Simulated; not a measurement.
Born–Oppenheimer molecular dynamics of CH5B (7 atoms, charge 0, multiplicity 1). It starts at the highest image of a converged band. Of that band: Neighbouring images differ by up to 2.7 eV, so the band resolves the path poorly. A vibrational analysis at the climbing image gives one clearly imaginary mode, 1079i cm⁻¹: a first-order saddle point.

All numbers below come from RKS B3LYP/def2-mTZVP.

```yaml
ensemble: NVE (velocity Verlet)
time_step: 0.5 fs
steps_asked: 200
starting_velocities_drawn_for: 300 K
seed: 7632
```

Frames 0.5 fs apart, positions in Å, forces in eV/Å.

Velocities at 25 fs (Å/ps):

```
B 39.09 1.38 0.68
H -192.62 -0.01 29.59
C -13.58 -2.75 -5.21
H 9.99 10.00 -10.36
H 44.52 -1.78 -16.97
H -39.18 3.67 2.04
H -80.10 6.07 50.54
```

```xyz
7
Properties=species:S:1:pos:R:3:forces:R:3 time_fs=25 energy_less_start_eV=-3.477 T=5669
B -0.067 0.055 0.436 1.86 0.51 1.03
H -0.365 0.355 1.767 0.23 -0.74 -2.98
C 1.609 0.010 0.060 -1.72 -0.49 1.31
H 1.861 -1.065 -0.194 -0.09 0.93 0.48
H 1.849 0.556 -0.844 -0.11 0.25 -0.31
H 2.264 0.407 0.892 -0.68 -0.70 -0.87
H -0.850 -0.169 -0.517 0.52 0.24 1.34
7
Properties=species:S:1:pos:R:3:forces:R:3 time_fs=25.5 energy_less_start_eV=-3.446 T=5622
B -0.047 0.056 0.436 0.66 0.47 0.96
H -0.461 0.355 1.778 0.84 -0.74 -3.09
C 1.602 0.009 0.057 -1.44 -0.21 1.02
H 1.865 -1.059 -0.199 -0.13 0.81 0.51
H 1.871 0.556 -0.853 -0.32 0.09 0.03
H 2.244 0.408 0.892 -0.54 -0.69 -0.78
H -0.889 -0.165 -0.490 0.93 0.26 1.36
7
Properties=species:S:1:pos:R:3:forces:R:3 time_fs=26 energy_less_start_eV=-3.344 T=5465
B -0.028 0.057 0.437 -0.53 0.41 0.85
H -0.555 0.352 1.782 1.40 -0.71 -3.08
C 1.595 0.007 0.055 -1.14 0.08 0.68
H 1.870 -1.051 -0.202 -0.15 0.64 0.52
H 1.893 0.555 -0.862 -0.54 -0.05 0.35
H 2.222 0.408 0.890 -0.34 -0.63 -0.64
H -0.926 -0.161 -0.460 1.31 0.26 1.31
7
Properties=species:S:1:pos:R:3:forces:R:3 time_fs=26.5 energy_less_start_eV=-3.180 T=5213
B -0.008 0.058 0.438 -1.70 0.34 0.72
H -0.646 0.347 1.778 1.90 -0.66 -2.95
C 1.588 0.006 0.053 -0.84 0.36 0.33
H 1.874 -1.041 -0.204 -0.16 0.42 0.52
H 1.913 0.555 -0.870 -0.75 -0.17 0.63
H 2.199 0.406 0.887 -0.11 -0.55 -0.44
H -0.961 -0.157 -0.427 1.66 0.26 1.20
7
Properties=species:S:1:pos:R:3:forces:R:3 time_fs=27 energy_less_start_eV=-2.965 T=4882
B 0.012 0.059 0.439 -2.81 0.27 0.58
H -0.732 0.342 1.768 2.33 -0.59 -2.74
C 1.580 0.004 0.051 -0.53 0.62 -0.03
H 1.878 -1.031 -0.205 -0.16 0.16 0.49
H 1.931 0.554 -0.876 -0.94 -0.26 0.85
H 2.177 0.402 0.882 0.15 -0.43 -0.20
H -0.991 -0.151 -0.391 1.97 0.24 1.04
7
Properties=species:S:1:pos:R:3:forces:R:3 time_fs=27.5 energy_less_start_eV=-2.712 T=4492
B 0.030 0.060 0.440 -3.86 0.20 0.45
H -0.812 0.334 1.751 2.68 -0.51 -2.47
C 1.572 0.003 0.049 -0.23 0.84 -0.36
H 1.881 -1.020 -0.205 -0.15 -0.12 0.45
H 1.947 0.552 -0.880 -1.10 -0.32 1.01
H 2.154 0.398 0.877 0.43 -0.30 0.07
H -1.016 -0.146 -0.352 2.22 0.21 0.84
7
Properties=species:S:1:pos:R:3:forces:R:3 time_fs=28 energy_less_start_eV=-2.435 T=4064
B 0.048 0.061 0.441 -4.84 0.13 0.35
H -0.887 0.326 1.728 2.97 -0.42 -2.15
C 1.565 0.002 0.047 0.09 1.03 -0.65
H 1.885 -1.009 -0.203 -0.12 -0.41 0.41
H 1.961 0.550 -0.882 -1.23 -0.34 1.10
H 2.133 0.392 0.873 0.71 -0.15 0.35
H -1.036 -0.139 -0.312 2.43 0.17 0.59
7
Properties=species:S:1:pos:R:3:forces:R:3 time_fs=28.5 energy_less_start_eV=-2.147 T=3620
B 0.065 0.062 0.443 -5.76 0.06 0.27
H -0.954 0.316 1.699 3.19 -0.33 -1.80
C 1.557 0.001 0.044 0.43 1.16 -0.87
H 1.887 -0.999 -0.201 -0.10 -0.68 0.36
H 1.971 0.547 -0.882 -1.33 -0.33 1.13
H 2.113 0.387 0.869 0.97 -0.01 0.61
H -1.050 -0.133 -0.270 2.59 0.12 0.30
7
Properties=species:S:1:pos:R:3:forces:R:3 time_fs=29 energy_less_start_eV=-1.863 T=3182
B 0.081 0.063 0.444 -6.59 0.00 0.23
H -1.013 0.306 1.667 3.36 -0.23 -1.42
C 1.549 0.001 0.042 0.82 1.25 -1.00
H 1.890 -0.991 -0.198 -0.08 -0.90 0.31
H 1.978 0.543 -0.879 -1.38 -0.28 1.08
H 2.096 0.381 0.866 1.18 0.11 0.81
H -1.058 -0.126 -0.227 2.69 0.07 -0.02
7
Properties=species:S:1:pos:R:3:forces:R:3 time_fs=29.5 energy_less_start_eV=-1.595 T=2768
B 0.095 0.065 0.446 -7.34 -0.05 0.23
H -1.064 0.295 1.631 3.48 -0.14 -1.03
C 1.542 0.000 0.039 1.25 1.27 -1.01
H 1.892 -0.985 -0.194 -0.08 -1.07 0.27
H 1.982 0.539 -0.873 -1.39 -0.21 0.98
H 2.081 0.376 0.866 1.33 0.19 0.92
H -1.060 -0.119 -0.184 2.74 0.00 -0.37
7
Properties=species:S:1:pos:R:3:forces:R:3 time_fs=30 energy_less_start_eV=-1.353 T=2394
B 0.107 0.066 0.447 -7.97 -0.09 0.27
H -1.107 0.283 1.592 3.56 -0.04 -0.64
C 1.534 0.000 0.036 1.74 1.23 -0.87
H 1.894 -0.982 -0.189 -0.10 -1.15 0.25
H 1.983 0.533 -0.864 -1.36 -0.10 0.80
H 2.070 0.371 0.867 1.41 0.22 0.94
H -1.055 -0.112 -0.142 2.72 -0.07 -0.75
7
Properties=species:S:1:pos:R:3:forces:R:3 time_fs=30.5 energy_less_start_eV=-1.142 T=2068
B 0.118 0.067 0.449 -8.47 -0.12 0.36
H -1.142 0.272 1.552 3.60 0.05 -0.25
C 1.527 0.000 0.034 2.26 1.11 -0.58
H 1.896 -0.981 -0.184 -0.14 -1.14 0.24
H 1.980 0.528 -0.854 -1.28 0.03 0.56
H 2.062 0.367 0.871 1.40 0.21 0.84
H -1.044 -0.105 -0.102 2.63 -0.15 -1.16
```

Of the whole run (100 fs, mean temperature of the second half 3305 K): The conserved energy stayed within 4.7 meV per atom of its start (net change -0.016 meV per atom), so there is no drift, though single steps change it by up to 26 meV in the whole system, a sign of fast motions only just resolved. The kinetic energy rose, since the run started high on the potential surface and went downhill. A run of 0.1 ps of so small a system gives no equilibrium averages. The orbitals stay closed-shell, which can raise the energy where a bond breaks towards radicals; this wasn't checked here.

Run time: 3.6 min on 1 thread of Arm Neoverse V1 (shared host), peak memory 0.089 GiB.
